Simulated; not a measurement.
Reaction: C3H8O2 (SMILES COCOC) → CH3O (SMILES C[O], doublet) + C2H5O (SMILES [CH2]OC, doublet) (the C-O bond breaks)
Each species at its own B3LYP-D3(BJ)/def2-TZVP minimum, one conformer.

Quantity: bond dissociation energy (0 K, harmonic B3LYP-D3(BJ) zero-point energies), in kcal/mol. UHF or UKS for unpaired electrons; spin-orbit terms are left out. CBS(X,Y): correlation extrapolated as X^-3, Hartree-Fock from the larger set. A bracket is a step between two methods taken in the basis named. The functionals are non-relativistic, so their misses hold any scalar relativity. Double hybrids freeze cores in their MP2 part. '+ core + X2C': CCSD(T) terms for core correlation (cc-pwCVTZ) and scalar relativity (cc-pVTZ-DK).

CCSD(T)/CBS(cc-pVTZ,cc-pVQZ) + [CCSDT(Q) - CCSD(T)]/cc-pVDZ + core + X2C gives 85.6 kcal/mol.

Problem. How far off this value is PBE/def2-TZVPD, in which direction, and which of these levels come nearer: r2SCAN/def2-TZVPD, B3LYP/def2-TZVPD, wB97M-V/def2-TZVPD, B2PLYP/def2-TZVPD, CCSD(T)/CBS(cc-pVTZ,cc-pVQZ) + core + X2C?

Solution. PBE gives 77.8 kcal/mol, 7.8 kcal/mol below it. Differences of the others: r2SCAN/def2-TZVPD -10.3; B3LYP/def2-TZVPD -11.7; wB97M-V/def2-TZVPD -2.9; B2PLYP/def2-TZVPD -6.0; CCSD(T)/CBS(cc-pVTZ,cc-pVQZ) + core + X2C 0.1 kcal/mol. Nearer than PBE: wB97M-V/def2-TZVPD, B2PLYP/def2-TZVPD, CCSD(T)/CBS(cc-pVTZ,cc-pVQZ) + core + X2C.
